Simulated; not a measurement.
Input (CCSD(T)/aug-cc-pVDZ) for triplet N2, an excited state (the ground state is a closed-shell singlet), at a B3LYP-D3(BJ)/def2-TZVP geometry:

Input:
```yaml
crystal:
  periodic: [false, false, false]
  atoms:
    - {symbol: N, position_ang: [-0.00000000, -0.00000000, -0.63622826]}
    - {symbol: N, position_ang: [0.00000000, 0.00000000, 0.63622826]}
basis:
  gaussian:
    orbitals: aug-cc-pVDZ
magnetization: {spin_polarized: true, initial_magnetization: 2}
correlation: {method: ccsd_t, electrons: outside_noble_gas}
```

Output:

```
WARN dft: RAYON_NUM_THREADS=1 ignored (pool sized by the plan → 1); use --threads N
Functional definition: HF
integrals: 0.02 GiB planned
462 factors; integrals over basis functions are off by at most 1.2e-3 eV
mean field: 0.07 GiB planned
mean field evaluation 1: about -2956.8735 eV, gradient 8.7e0 eV
mean field evaluation 2: about -2956.8764 eV, gradient 8.7e0 eV
mean field evaluation 4: about -2957.4751 eV, gradient 8.3e-1 eV
mean field evaluation 8: about -2957.4806 eV, gradient 3.2e-4 eV
mean field evaluation 16: about -2957.4806 eV, gradient 4.0e-6 eV
mean field evaluation 32: about -2959.7482 eV, gradient 1.6e-3 eV
mean field evaluation 64: about -2957.4806 eV, gradient 2.9e-5 eV
mean field evaluation 96: about -2957.2960 eV, gradient 1.1e1 eV
mean field evaluation 128: about -2959.6530 eV, gradient 1.7e-2 eV
mean field evaluation 160: about -2958.5266 eV, gradient 4.5e-1 eV
mean field evaluation 192: about -2945.1184 eV, gradient 5.5e-2 eV
mean field evaluation 224: about -2959.7482 eV, gradient 7.7e-4 eV
mean field evaluation 256: about -2948.2880 eV, gradient 1.8e1 eV
mean field evaluation 288: about -2958.5194 eV, gradient 2.1e-1 eV
mean field evaluation 320: about -2958.5226 eV, gradient 1.9e-1 eV
mean field evaluation 352: about -2957.7701 eV, gradient 2.7e-3 eV
mean field evaluation 384: about -2958.5215 eV, gradient 8.3e-1 eV
mean field evaluation 416: about -2959.6523 eV, gradient 1.6e-1 eV
mean field evaluation 448: about -2957.4806 eV, gradient 1.2e-3 eV
mean field evaluation 480: about -2958.5282 eV, gradient 8.5e-2 eV
mean field evaluation 512: about -2957.4806 eV, gradient 6.7e-4 eV
mean field evaluation 544: about -2957.4358 eV, gradient 2.1e0 eV
mean field -2959.74817921 eV, -108.7687393965 hartree, gradient 4.9e-6 eV, S^2 2.288457; 18 other end points of the search recorded, 0 dependent functions left out
determinant -2959.74817921 eV, -108.7687393965 hartree, with singles and doubles -2967.36268211 eV, -109.0485672167 hartree
determinant -2958.52826011 eV, -108.7239081966 hartree, with singles and doubles -2966.28245481 eV, -109.0088695956 hartree
determinant -2957.77006009 eV, -108.6960448596 hartree, with singles and doubles -2966.30827205 eV, -109.0098183620 hartree
determinant -2957.48060423 eV, -108.6854075531 hartree, with singles and doubles -2966.35663563 eV, -109.0115956908 hartree
determinant -2953.88999105 eV, -108.5534549526 hartree, with singles and doubles -2961.07723535 eV, -108.8175813090 hartree
determinant -2959.65256324 eV, -108.7652255744 hartree, with singles and doubles -2967.41148349 eV, -109.0503606345 hartree
2 core orbitals not correlated
reference -2959.74817921 eV, -108.7687393965 hartree; 6, 4 occupied and 38, 40 virtual orbitals, 462 factors
second order -6.28756727 eV of doubles, -0.00000000 eV of singles
coupled cluster: 0.11 GiB planned
cycle   1  -7.61203207 eV  change   -1.9e-1 eV  update   2.4e-2
cycle   2  -7.63074800 eV  change   -1.9e-2 eV  update   9.6e-3
cycle   3  -7.63969275 eV  change   -8.9e-3 eV  update   6.0e-3
cycle   4  -7.64739294 eV  change   -7.7e-3 eV  update   4.2e-3
cycle   5  -7.65699341 eV  change   -9.6e-3 eV  update   3.1e-3
cycle   6  -7.66212439 eV  change   -5.1e-3 eV  update   1.5e-3
cycle   7  -7.66413392 eV  change   -2.0e-3 eV  update   6.8e-4
cycle   8  -7.66493494 eV  change   -8.0e-4 eV  update   3.3e-4
cycle   9  -7.66526012 eV  change   -3.3e-4 eV  update   1.8e-4
cycle  10  -7.66531450 eV  change   -5.4e-5 eV  update   9.5e-5
cycle  11  -7.66526066 eV  change    5.4e-5 eV  update   5.4e-5
cycle  12  -7.66521064 eV  change    5.0e-5 eV  update   2.5e-5
cycle  13  -7.66517099 eV  change    4.0e-5 eV  update   1.1e-5
cycle  14  -7.66514729 eV  change    2.4e-5 eV  update   5.4e-6
cycle  15  -7.66513562 eV  change    1.2e-5 eV  update   2.4e-6
cycle  16  -7.66513194 eV  change    3.7e-6 eV  update   1.1e-6
coupled cluster: 0.11 GiB planned
perturbative correction -0.40001041 eV, -0.0147001115 hartree
WARN: the results are in doubt because among natural orbitals full CI differs from the method by -0.083 eV
Total energy: -2967.81332156 eV, -109.0651279111 hartree
In doubt: among natural orbitals full CI differs from the method by -0.083 eV
```

The unrestricted determinant is spin-contaminated: <S^2> is 2.29 against 2.00 for a pure triplet. The T1 diagnostic on this reference is large, 0.066.
